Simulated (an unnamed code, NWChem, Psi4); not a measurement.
**Worked example: C2H3FO + C2H → C2H3O + C2HF**

Gas-phase species: C2H3FO `CC(=O)F`, singlet; C2H `[C]#C`, doublet; C2H3O (acetyl radical) `C[C]=O`, doublet; C2HF (fluoroacetylene) `C#CF`, singlet. A radical takes F: the energy is the difference in strength between two C–F bonds in different surroundings.

Shapes, held fixed at every level: PBE0-D4/def2-TZVP. Programs: unnamed code, NWChem 7.3.0, Psi4 1.11. A level may come from different programs for different species; with the same settings they agree closely. The zero-point and thermal change to 298 K, harmonic and unscaled (PBE0-D4/def2-TZVP), is -0.2 kJ/mol.

At PBE0/def2-SVP; 1 Eh = 2625.50 kJ/mol:

| species | energy (Eh) |
| --- | --- |
| C2H3FO | -252.639053 |
| C2H | -76.450046 |
| C2H3O | -152.889713 |
| C2HF | -176.218333 |

Work out ΔH(298 K) of the reaction at this level.


1. Products less reactants: (-152.889713) + (-176.218333) − [(-252.639053) + (-76.450046)] = -0.018947 Eh = -49.7 kJ/mol.
2. With the thermal change: -49.7 + (-0.2) = -49.9 kJ/mol.

Other levels give -50.7 (B3LYP/6-31G* (Cartesian functions)) to +22.0 kJ/mol (HF/3-21G). No measured value is set beside it here. Spin contamination: C2H (⟨S²⟩ up to 1.27), C2H3O (⟨S²⟩ up to 0.85). Open shells run unrestricted.
